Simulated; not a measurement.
Input (RI-MP2/cc-pVTZ):
A basis named .json is the Basis Set Exchange file of that set.

Input:
```yaml
crystal:
  periodic: [false, false, false]
  atoms:
    - {symbol: F, position_ang: [-1.07548335, -0.31432039, -0.00990984]}
    - {symbol: C, position_ang: [-0.01550143, 0.40315107, 0.03875512]}
    - {symbol: F, position_ang: [1.09632475, -0.22770926, -0.04219575]}
    - {symbol: H, position_ang: [-0.03196128, 1.15138784, 0.93877589]}
    - {symbol: H, position_ang: [-0.06260276, 1.30797255, -0.70235629]}
basis:
  gaussian:
    orbitals: cc-pVTZ
    fitting: {mean_field: def2-universal-jkfit, correlation: cc-pVTZ-RIFIT.json}
total_charge: 1
magnetization: {spin_polarized: true, initial_magnetization: 1}
correlation: {method: mp2, electrons: outside_noble_gas}
```

Output:

```
Functional definition: HF
integrals: 0.04 GiB planned
265 factors; integrals over basis functions are off by at most 9.6e-1 eV
303 factors; integrals over basis functions are off by at most 6.6e-1 eV
mean field: 0.19 GiB planned
mean field evaluation 1: about -6459.4623 eV, gradient 3.8e1 eV
mean field evaluation 2: about -6462.0479 eV, gradient 2.7e1 eV
mean field evaluation 4: about -6463.8109 eV, gradient 7.4e-1 eV
mean field evaluation 8: about -6463.8194 eV, gradient 1.7e-6 eV
mean field -6463.81938860 eV, -237.5409811968 hartree, gradient 1.6e-6 eV, S^2 0.765012; 0 other end points of the search recorded, 0 dependent functions left out
3 core orbitals not correlated
reference -6463.81938860 eV, -237.5409811968 hartree; 10, 9 occupied and 105, 106 virtual orbitals, 303 factors
second order -17.94166147 eV of doubles, -0.00000000 eV of singles
Total energy: -6481.76105007 eV, -238.2003250945 hartree
```
